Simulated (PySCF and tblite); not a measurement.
The numbers below are computed, except where a source is named.
Stationary points of C₃H₄O₂ at GFN2-xTB, in Å:

Structure A

```
 1 O    -2.556    0.868    0.069
 2 C    -1.594    0.143    0.018
 3 C    -0.212    0.576    0.034
 4 C     0.798   -0.300   -0.025
 5 O     2.084    0.082   -0.012
 6 H    -1.716   -0.959   -0.048
 7 H    -0.015    1.635    0.095
 8 H     0.595   -1.366   -0.086
 9 H     2.685   -0.670   -0.062
```

Structure B

```
 1 O    -2.480    0.918    0.303
 2 C    -1.585    0.144    0.080
 3 C    -0.173    0.498    0.005
 4 C     0.773   -0.417   -0.211
 5 O     2.092   -0.125   -0.357
 6 H    -1.785   -0.933   -0.085
 7 H     0.081    1.540    0.133
 8 H     0.515   -1.467   -0.349
 9 H     2.563   -0.158    0.482
```

Structure C

```
 1 O    -2.395    1.001    0.270
 2 C    -1.548    0.172    0.046
 3 C    -0.119    0.403    0.105
 4 C     0.772   -0.562   -0.154
 5 O     2.099   -0.441   -0.125
 6 H    -1.822   -0.866   -0.230
 7 H     0.201    1.403    0.370
 8 H     0.468   -1.566   -0.421
 9 H     2.358    0.461    0.115
```

Geometries: GFN2-xTB; energies: PBE0/pcSseg-2 + D3(BJ); zero-point and thermal terms from GFN2-xTB harmonic modes (soft modes blended into free rotors).

**Question.** Which structure is a saddle point, and along which motion?

**Answer.** B: one imaginary mode (587i cm⁻¹ at GFN2-xTB, mostly on H9, O5), along the rotation about the C4–O5 bond (torsion C3–C4–O5–H from 0° to 180°, rising).

**Question.** Give their symmetry and energies above the lowest.

**Answer.** A Cs, 1.5 kcal/mol; B C1, 8.1 kcal/mol; C Cs, 0.0 kcal/mol.

Run time: the run behind this (9 atoms in its input) took 65 s of wall time on one thread of Intel Xeon at 2.6 GHz, with a peak memory of 0.86 GiB. The host was shared with other jobs, which can slow a run.
